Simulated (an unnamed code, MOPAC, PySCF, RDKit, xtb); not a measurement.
Dimer: H2O (SMILES O) (first 3 atoms) with H2O (SMILES O); geometry from B3LYP-D3(BJ)/def2-TZVP, rigid monomers moved along the line of their centres of mass till O1···H5 is 3.48 Å.
(charge 0, multiplicity 1):
```xyz
6

O     -0.0923     0.2460     0.6045
H      0.7779     0.2731     0.1918
H     -0.5507    -0.4981     0.1986
O      0.4337    -0.6457     4.9229
H      0.2735    -0.3697     4.0062
H      0.0380     0.0397     5.4691
```

```json
[
 {"level": "MMFF94", "interaction energy (kcal/mol)": "-1.57", "minus MP2/CBS(aug-cc-pVTZ, aug-cc-pVQZ) + ΔCCSD(T)/aug-cc-pVTZ": "-0.20", "cost": "-"},
 {"level": "GFN-FF", "interaction energy (kcal/mol)": "-1.35", "minus MP2/CBS(aug-cc-pVTZ, aug-cc-pVQZ) + ΔCCSD(T)/aug-cc-pVTZ": "0.01", "cost": "-"},
 {"level": "PM3", "interaction energy (kcal/mol)": "-0.72", "minus MP2/CBS(aug-cc-pVTZ, aug-cc-pVQZ) + ΔCCSD(T)/aug-cc-pVTZ": "0.65", "cost": "-"},
 {"level": "PM7", "interaction energy (kcal/mol)": "-2.05", "minus MP2/CBS(aug-cc-pVTZ, aug-cc-pVQZ) + ΔCCSD(T)/aug-cc-pVTZ": "-0.68", "cost": "-"},
 {"level": "GFN1-xTB", "interaction energy (kcal/mol)": "-1.01", "minus MP2/CBS(aug-cc-pVTZ, aug-cc-pVQZ) + ΔCCSD(T)/aug-cc-pVTZ": "0.35", "cost": "-"},
 {"level": "r2SCAN/def2-TZVPPD", "interaction energy (kcal/mol)": "-1.30", "minus MP2/CBS(aug-cc-pVTZ, aug-cc-pVQZ) + ΔCCSD(T)/aug-cc-pVTZ": "0.06", "cost": "×2"},
 {"level": "r2SCAN-D4/def2-TZVPPD", "interaction energy (kcal/mol)": "-1.35", "minus MP2/CBS(aug-cc-pVTZ, aug-cc-pVQZ) + ΔCCSD(T)/aug-cc-pVTZ": "0.01", "cost": "×2"},
 {"level": "B3LYP-D3(BJ)/def2-TZVPPD", "interaction energy (kcal/mol)": "-1.33", "minus MP2/CBS(aug-cc-pVTZ, aug-cc-pVQZ) + ΔCCSD(T)/aug-cc-pVTZ": "0.03", "cost": "×1"},
 {"level": "MP2/6-31G* (no counterpoise)", "interaction energy (kcal/mol)": "-1.86", "minus MP2/CBS(aug-cc-pVTZ, aug-cc-pVQZ) + ΔCCSD(T)/aug-cc-pVTZ": "-0.50", "cost": "-"},
 {"level": "MP2/aug-cc-pVDZ", "interaction energy (kcal/mol)": "-1.35", "minus MP2/CBS(aug-cc-pVTZ, aug-cc-pVQZ) + ΔCCSD(T)/aug-cc-pVTZ": "0.02", "cost": "-"},
 {"level": "MP2/aug-cc-pVTZ", "interaction energy (kcal/mol)": "-1.35", "minus MP2/CBS(aug-cc-pVTZ, aug-cc-pVQZ) + ΔCCSD(T)/aug-cc-pVTZ": "0.01", "cost": "-"},
 {"level": "CCSD/aug-cc-pVTZ", "interaction energy (kcal/mol)": "-1.34", "minus MP2/CBS(aug-cc-pVTZ, aug-cc-pVQZ) + ΔCCSD(T)/aug-cc-pVTZ": "0.02", "cost": "-"},
 {"level": "CCSD(T)/aug-cc-pVTZ", "interaction energy (kcal/mol)": "-1.35", "minus MP2/CBS(aug-cc-pVTZ, aug-cc-pVQZ) + ΔCCSD(T)/aug-cc-pVTZ": "0.01", "cost": "×50"},
 {"level": "MP2/CBS(aug-cc-pVTZ, aug-cc-pVQZ) + ΔCCSD(T)/aug-cc-pVTZ", "interaction energy (kcal/mol)": "-1.36", "minus MP2/CBS(aug-cc-pVTZ, aug-cc-pVQZ) + ΔCCSD(T)/aug-cc-pVTZ": "0.00", "cost": "×50"}
]
```

 The comparison column counts from a level with limits of its own.

The rows run from -2.05 (PM7) to -0.72 kcal/mol (PM3). In aug-cc-pVTZ the value moves MP2 -1.35, CCSD -1.34, CCSD(T) -1.35, a shift of 0.00 from MP2 to CCSD(T). From aug-cc-pVDZ to aug-cc-pVTZ MP2 changes by -0.01. The dispersion term adds -0.05 in r2SCAN-D4.

Counterpoise-corrected where a basis set is named; no monomer relaxation. Rows marked so take none.

Cores are frozen in the correlated methods. CBS(a, b) extrapolates the correlation energy as X⁻³ and adds the Hartree–Fock energy of set b. Rows in 6-31G* carry no dispersion term and start afresh at each structure (6-31G* with six Cartesian d functions). MP2/6-31G* freezes PySCF's default core. The state that PM3, PM7 reach isn't checked; PM7 holds dispersion and hydrogen-bond terms.

The values were computed with the unnamed code (Gaussian basis) for Hartree–Fock, density functionals and correlated methods; MOPAC for PM3, PM7 (differences of heats of formation); PySCF for 6-31G* rows, the dispersion terms; RDKit for the force fields; xtb for the GFN methods. Values without a source in brackets are computed.

Costs are rough ratios of core time to PBE/def2-TZVPPD (about 1.4 s over the structures, on one shared machine); a dash marks a level with no comparable run of its own.

The unnamed code is an electronic-structure program.
